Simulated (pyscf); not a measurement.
PySCF, gas phase, ωB97X-D3(BJ)/def2-SVP geometries.

Q: `[O]=[Hf]=[O]` + `[CH4]` → `[CH3][O][HfH]=[O]`
Surface: singlet. Broken: C–H. Formed: H–Hf, C–O. Give ΔE‡ and ΔE from ωB97X-D3(BJ)/def2-TZVP, relative to the separated reactants.

A: ΔE‡ = 49.0 kcal/mol, ΔE = -30.3 kcal/mol. CCSD(T)/def2-TZVPP + ΔMP2(QZVPP) gives 46.4 kcal/mol and -26.4 kcal/mol. Zero-point energy shifts the barrier by -0.8 kcal/mol. It is an addition across a multiple bond or ene-type step, with an imaginary mode of 1144i cm⁻¹. On the reactant side the descent ends in a bound adduct (not fully relaxed), 15.2 kcal/mol under the separated species and 64.2 kcal/mol under the saddle at ωB97X-D3(BJ)/def2-TZVP. H₃C–O–HfH=O lies 19.7 kcal/mol over its isomer H₃C–Hf(=O)–OH (electronic energy, ωB97M-D3(BJ)/def2-TZVP). This is the saddle that the search found; another between the same sides may lie lower. The CCSD(T) − MP2 part came from the unnamed code, without density fitting, on the same reference. The frozen core leaves the outer d or s,p core shells of the metals and heavy elements correlated in the MP2 and CC values, and def2-TZVPP describes them poorly, which can shift differences by a few kcal/mol. Elements past Kr carry the def2 core potentials, without spin-orbit coupling.
